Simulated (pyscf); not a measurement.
H₃Si–AsH₂ + SiH₂ [singlet] → H₃Si–SiH₂–AsH₂, an insertion (singlet surface; As–Si broken, As–Si, Si–Si formed). Optimised with ωB97X-D3(BJ)/def2-SVP in PySCF. MP2 and CC: frozen core, UHF for open shells. ΔMP2 is the change of the MP2 total energy from the triple- to the quadruple-zeta basis. Energies in kcal/mol from the separated reactants.

GFN2-xTB: tblite. 

Question: In single points GFN2-xTB puts the saddle at 2.4 kcal/mol and the reaction energy at -41.7 kcal/mol. Should these be trusted to within a few kcal/mol? Compare with CCSD(T)/def2-TZVPP + ΔMP2(QZVPP).

Answer: CCSD(T)/def2-TZVPP + ΔMP2(QZVPP) gives ΔE‡ = 3.9 kcal/mol and ΔE = -57.5 kcal/mol. GFN2-xTB lies 1.5 kcal/mol under it in the barrier and 15.8 kcal/mol over it in the reaction energy, so on this step it does not hold to within 3.0 kcal/mol. CCSD(T)/def2-TZVPP + ΔMP2(QZVPP) has limits of its own. On the reactant side the descent ends in an adduct with a H–Si contact, 13.2 kcal/mol under the separated species and 10.5 kcal/mol under the saddle at ωB97X-D3(BJ)/def2-TZVP. On the product side the descent ends in another minimum, of other shape or electronic state, 44.3 kcal/mol over the lowest minimum found and 17.6 kcal/mol under the saddle at ωB97X-D3(BJ). The barrier is therefore that of a step to this higher minimum, and the saddle is not shown to lead straight to the relaxed H₃Si–SiH₂–AsH₂ that the reaction energy refers to. At ωB97X-D3(BJ) the barrier from the zero used here is -2.7 kcal/mol. H₃Si–SiH₂–AsH₂ lies 7.4 kcal/mol over its isomer H₃Si–AsH–SiH₃ (electronic energy, ωB97M-D3(BJ)). One saddle was located; it need not be the lowest between these sides. The CCSD(T) − MP2 part came from the unnamed code, without density fitting, on the same reference. The frozen core leaves the outer d or s,p core shells of the metals and heavy elements correlated in the MP2 and CC values, and def2-TZVPP describes them poorly, which can shift differences by a few kcal/mol. In the def2 sets elements up to Kr have no core potential.
